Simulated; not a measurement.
Reaction (substitution at a C–C bond): `OCC#CS` + H–F → `FC#CS` + CH₃OH

Gas-phase electronic energies from the program, PBE0-D4/def2-TZVP geometries. CBS: MP2 limit from def2 TZ/QZ plus the TZ coupled-cluster correction, frozen cores. This one scheme is used for every species. DFT in def2-TZVPP. B3LYP here is the variant with VWN-RPA as its local correlation; programs differ in this. HSE06 is defined as in plane-wave codes. Each species was taken in one conformer, which may not be the lowest.

`OCC#CS`:

Cartesian coordinates in Å:
```
O -2.104 0.293 -0.231
C -1.102 -0.700 -0.176
C 0.245 -0.180 -0.016
C 1.357 0.276 0.099
S 2.917 0.888 0.126
H -1.820 0.967 -0.854
H -1.354 -1.340 0.674
H -1.122 -1.338 -1.071
H 2.982 1.134 1.449
```

H–F:

Cartesian coordinates in Å:
```
F -0.178 -0.422 -0.042
H 0.178 0.422 0.042
```

`FC#CS`:

Cartesian coordinates in Å:
```
F -1.637 -0.913 -1.609
C -0.723 -0.430 -0.868
C 0.129 0.023 -0.158
S 1.413 0.671 0.715
H 0.818 0.649 1.921
```

CH₃OH:

Z-matrix (Å, degrees):
```
C
O 1 1.409
H 1 1.097 2 112.4
H 1 1.090 2 107.0 3 -118.5
H 1 1.097 2 112.4 3 123.0
H 2 0.959 1 108.5 3 -61.6
```

```json
{"level": "LDA (SPW92)", "ΔE (kJ/mol)": "120.6", "difference from CCSD(T)/CBS": "-16.2"}
{"level": "BLYP-D4", "ΔE (kJ/mol)": "118.5", "difference from CCSD(T)/CBS": "-18.3"}
{"level": "r2SCAN-D4", "ΔE (kJ/mol)": "124.8", "difference from CCSD(T)/CBS": "-12.0"}
{"level": "B97M-V", "ΔE (kJ/mol)": "121.4", "difference from CCSD(T)/CBS": "-15.4"}
{"level": "PBE0-D4", "ΔE (kJ/mol)": "125.2", "difference from CCSD(T)/CBS": "-11.6"}
{"level": "B3LYP-D4", "ΔE (kJ/mol)": "121.6", "difference from CCSD(T)/CBS": "-15.2"}
{"level": "r2SCANh-D4", "ΔE (kJ/mol)": "126.0", "difference from CCSD(T)/CBS": "-10.8"}
{"level": "HSE06-D4", "ΔE (kJ/mol)": "125.2", "difference from CCSD(T)/CBS": "-11.6"}
{"level": "BHLYP-D4", "ΔE (kJ/mol)": "124.3", "difference from CCSD(T)/CBS": "-12.5"}
{"level": "CAM-B3LYP-D4", "ΔE (kJ/mol)": "119.0", "difference from CCSD(T)/CBS": "-17.8"}
{"level": "ωB97X-V", "ΔE (kJ/mol)": "119.1", "difference from CCSD(T)/CBS": "-17.7"}
{"level": "ωB97M-V", "ΔE (kJ/mol)": "122.7", "difference from CCSD(T)/CBS": "-14.1"}
{"level": "B2PLYP", "ΔE (kJ/mol)": "125.3", "difference from CCSD(T)/CBS": "-11.5"}
{"level": "PBE-QIDH", "ΔE (kJ/mol)": "132.0", "difference from CCSD(T)/CBS": "-4.8"}
{"level": "PBE", "ΔE (kJ/mol)": "117.1", "difference from CCSD(T)/CBS": "-19.7"}
{"level": "revPBE", "ΔE (kJ/mol)": "114.8", "difference from CCSD(T)/CBS": "-22.0"}
{"level": "BLYP", "ΔE (kJ/mol)": "111.2", "difference from CCSD(T)/CBS": "-25.6"}
{"level": "r2SCAN", "ΔE (kJ/mol)": "123.6", "difference from CCSD(T)/CBS": "-13.2"}
{"level": "PBE0", "ΔE (kJ/mol)": "121.9", "difference from CCSD(T)/CBS": "-14.9"}
{"level": "B3LYP", "ΔE (kJ/mol)": "115.9", "difference from CCSD(T)/CBS": "-20.9"}
{"level": "r2SCANh", "ΔE (kJ/mol)": "124.8", "difference from CCSD(T)/CBS": "-12.0"}
{"level": "r2SCAN0", "ΔE (kJ/mol)": "126.3", "difference from CCSD(T)/CBS": "-10.5"}
{"level": "HSE06", "ΔE (kJ/mol)": "122.2", "difference from CCSD(T)/CBS": "-14.6"}
{"level": "BHLYP", "ΔE (kJ/mol)": "119.9", "difference from CCSD(T)/CBS": "-16.9"}
{"level": "CAM-B3LYP", "ΔE (kJ/mol)": "115.6", "difference from CCSD(T)/CBS": "-21.2"}
{"level": "LC-ωPBE", "ΔE (kJ/mol)": "116.7", "difference from CCSD(T)/CBS": "-20.1"}
{"level": "RPA@PBE/def2-TZVPP", "ΔE (kJ/mol)": "122.3", "difference from CCSD(T)/CBS": "-14.5"}
{"level": "HF/def2-SVP", "ΔE (kJ/mol)": "106.5", "difference from CCSD(T)/CBS": "-30.3"}
{"level": "MP2/def2-SVP", "ΔE (kJ/mol)": "119.1", "difference from CCSD(T)/CBS": "-17.7"}
{"level": "CCSD/def2-SVP", "ΔE (kJ/mol)": "110.5", "difference from CCSD(T)/CBS": "-26.3"}
{"level": "CCSD(T)/def2-SVP", "ΔE (kJ/mol)": "111.1", "difference from CCSD(T)/CBS": "-25.7"}
{"level": "HF/def2-TZVPP", "ΔE (kJ/mol)": "117.2", "difference from CCSD(T)/CBS": "-19.6"}
{"level": "MP2/def2-TZVPP", "ΔE (kJ/mol)": "143.1", "difference from CCSD(T)/CBS": "6.3"}
{"level": "SCS-MP2/def2-TZVPP", "ΔE (kJ/mol)": "133.8", "difference from CCSD(T)/CBS": "-3.0"}
{"level": "CCSD(T)/def2-TZVPP", "ΔE (kJ/mol)": "132.1", "difference from CCSD(T)/CBS": "-4.7"}
{"level": "HF/def2-QZVPP", "ΔE (kJ/mol)": "116.9", "difference from CCSD(T)/CBS": "-19.9"}
{"level": "MP2/def2-QZVPP", "ΔE (kJ/mol)": "145.7", "difference from CCSD(T)/CBS": "8.9"}
{"level": "HF/CBS(def2)", "ΔE (kJ/mol)": "116.9", "difference from CCSD(T)/CBS": "-19.9"}
{"level": "MP2/CBS(def2)", "ΔE (kJ/mol)": "147.8", "difference from CCSD(T)/CBS": "11.0"}
{"level": "CCSD/CBS(def2)", "ΔE (kJ/mol)": "134.7", "difference from CCSD(T)/CBS": "-2.1"}
{"level": "CCSD(T)/CBS", "ΔE (kJ/mol)": "136.8", "difference from CCSD(T)/CBS": "0"}
```

Largest T1 diagnostic among the species: 0.013.

From PBE to PBE0 (25 % exact exchange), in def2-TZVPP and without D4, ΔE moves by +4.8 kJ/mol. In def2-TZVPP, CCSD(T) changes the Hartree–Fock value by +14.9 kJ/mol (the triples alone add +2.1 kJ/mol) and MP2 changes it by +25.8 kJ/mol. At CCSD(T), def2-SVP lies −25.7 kJ/mol from the extrapolated value and def2-TZVPP −4.7 kJ/mol.

CCSD(T)/CBS has its own doubt, a few kJ/mol and more with outer-core shells, so smaller differences from it don't rank the levels.

Wall times of runs on species here (2 to 9 atoms): CCSD(T)/def2-SVP single point (4 runs), 0.15 to 5.5 s each; BHLYP-D4/def2-TZVPP single point (4 runs), 0.2 to 4 s each; r2SCANh-D4/def2-TZVPP single point (4 runs), 0.45 to 6.5 s each; B97M-V/def2-TZVPP single point (4 runs), 0.45 to 13 s each; CCSD(T)/def2-TZVPP single point (4 runs), 0.25 s to 2.3 min each; CCSD(T)/def2-QZVPP single point (2 runs), 0.75 to 87 s each. They ran on 2 threads of Arm Neoverse V1 or Arm Neoverse V2 (where recorded). Some hosts were shared with other jobs. The program was a development build.
